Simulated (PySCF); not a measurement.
## Atomic charges by several schemes

Compound: 1-chloro-1-fluoroethylene, C₂H₂ClF.
Geometry (GFN2-xTB, Å), atoms numbered from 1 in this order:
```
atom  x, y, z in Å
C1    -0.7605   -0.0405   -0.0471
C2     0.5465    0.1001    0.0332
F3     1.1258    1.2985    0.1611
Cl4    1.6991   -1.1700   -0.0098
H5    -1.2086   -1.0090   -0.1494
H6    -1.3991    0.8230   -0.0095
```

Density: PBE0/pcSseg-1 (PySCF); schemes: Mulliken, IAO, Hirshfeld and ESP-fitted. Isolated species at its GFN2-xTB geometry, gas phase.

Q: For which atoms does the sign change between the 4 schemes (beyond +0.03 e in one, beyond −0.03 e in another)?

A: For none.

Q: Do the Mulliken, IAO, Hirshfeld and ESP-fitted schemes agree on where the charge is lowest?

A: The schemes don't all agree: Mulliken F3 (-0.242); IAO C1 (-0.388); Hirshfeld C1 (-0.135); ESP-fitted C1 (-0.512).

Q: Give the atomic charges in each scheme.

A: In e:

```json
{"atom": "C1", "environment": "terminal =CH2 carbon", "Mulliken": "-0.176", "IAO": "-0.388", "Hirshfeld": "-0.135", "ESP-fitted": "-0.512"}
{"atom": "C2", "environment": "vinylic C–F carbon", "Mulliken": "+0.198", "IAO": "+0.264", "Hirshfeld": "+0.101", "ESP-fitted": "+0.219"}
{"atom": "F3", "environment": "vinyl fluorine", "Mulliken": "-0.242", "IAO": "-0.246", "Hirshfeld": "-0.073", "ESP-fitted": "-0.116"}
{"atom": "Cl4", "environment": "vinyl chlorine", "Mulliken": "-0.074", "IAO": "+0.006", "Hirshfeld": "-0.013", "ESP-fitted": "-0.041"}
{"atom": "H5", "environment": "vinylic hydrogen", "Mulliken": "+0.148", "IAO": "+0.181", "Hirshfeld": "+0.059", "ESP-fitted": "+0.213"}
{"atom": "H6", "environment": "vinylic hydrogen", "Mulliken": "+0.146", "IAO": "+0.182", "Hirshfeld": "+0.062", "ESP-fitted": "+0.237"}
```

Mean size of the charges over all atoms: ESP-fitted 0.223 e, IAO 0.211 e, Mulliken 0.164 e, Hirshfeld 0.074 e. Each set sums to the total charge, 0, to within 0.001 e. The ESP scheme is a least-squares fit of atom-centred charges to the potential on four shells outside the van der Waals surface, with the total charge fixed. The IAO scheme counts the electrons in orthogonalised intrinsic atomic orbitals, a minimal basis polarised so that it spans the occupied orbitals exactly.

Q: How many electrons does the Hirshfeld scheme count on Cl4?

A: Z − q = 17 − (-0.013) = 17.013.

Q: Sum the charges by element, for elements with more than one atom.

A: 
```tsv
element	atoms	Mulliken	IAO	Hirshfeld	ESP-fitted
C	2	+0.022	-0.124	-0.035	-0.293
H	2	+0.294	+0.364	+0.121	+0.450
```

Q: How closely do the schemes follow one another over all atoms?

A: Correlation coefficient and root-mean-square difference: IAO with Hirshfeld 0.99, 0.158 e; Hirshfeld with ESP-fitted 0.96, 0.188 e; IAO with ESP-fitted 0.95, 0.082 e; Mulliken with IAO 0.94, 0.099 e; Mulliken with Hirshfeld 0.94, 0.098 e; Mulliken with ESP-fitted 0.84, 0.154 e.

The PBE0/pcSseg-1 NMR shielding run behind this (6 atoms in its input) took 3.8 s of wall time on one thread (processor not recorded).
